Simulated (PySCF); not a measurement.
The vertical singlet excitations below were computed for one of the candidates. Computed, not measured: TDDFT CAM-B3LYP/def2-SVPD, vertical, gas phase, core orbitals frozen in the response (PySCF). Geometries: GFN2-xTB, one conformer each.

| state | E (eV) | f | main configurations (H = HOMO, L = LUMO) |
| --- | --- | --- | --- |
| S1 | 6.63 | 0.052 | H→L (69%), H→L+1 (26%) |
| S2 | 7.08 | 0.0034 | H→L+3 (83%), H→L (8%) |
| S3 | 7.21 | 0.331 | H→L+2 (95%) |
| S4 | 7.48 | 0.0039 | H→L+1 (56%), H→L (15%), H→L+4 (13%) |
| S5 | 8.22 | 0.016 | H→L+5 (95%) |
| S6 | 8.25 | 0.0094 | H→L+6 (73%), H→L+8 (16%) |
| S7 | 8.45 | 0.0048 | H→L+4 (75%), H→L+1 (8%) |
| S8 | 8.86 | 0.0009 | H-2→L+2 (85%) |

Triplets computed (Tamm–Dancoff): 4.51, 6.49, 6.97 eV.

Question: Which candidate is it? All have the formula C4H8O.
A. `C=COCC`
B. `CC(C)C=O`
C. `COC1CC1`

Answer: A. Its S1 lies at 6.63 eV; the nearest of the others has S1 at 7.17 eV. S1 is HOMO→LUMO (69%), HOMO→LUMO+1 (26%). Löwdin shares by element: HOMO carbon 59% or more, oxygen 26%, hydrogen 4% or more; LUMO carbon 48% or more, hydrogen 9% or more (atoms not listed hold the other 44%). At the same level the other candidates give, for their lowest levels:
- `COC1CC1`: 7.17 eV (f 0.013); 7.71 eV (f 0.012); 7.87 eV (f 0.020); 8.08 eV (f 0.014); 8.21 eV (f 0.008); T1 7.03 eV; HOMO -8.67, LUMO 1.51 eV
- `CC(C)C=O`: 4.30 eV (f 0.000); 7.40 eV (f 0.009); 7.93 eV (f 0.052); 8.16 eV (f 0.004); 8.19 eV (f 0.047); T1 3.70 eV; HOMO -8.86, LUMO 0.46 eV

Conformer computed: `[CH2:1]=[CH:2][O:3][CH2:4][CH3:5]`: C1–C2–O3–C4 0°, C2–O3–C4–C5 180°.

Cost: 3 timed runs behind this (TDDFT CAM-B3LYP/def2-SVPD; inputs of 13 atoms) took 14 to 20 s of wall time each, on one thread (processor not recorded).
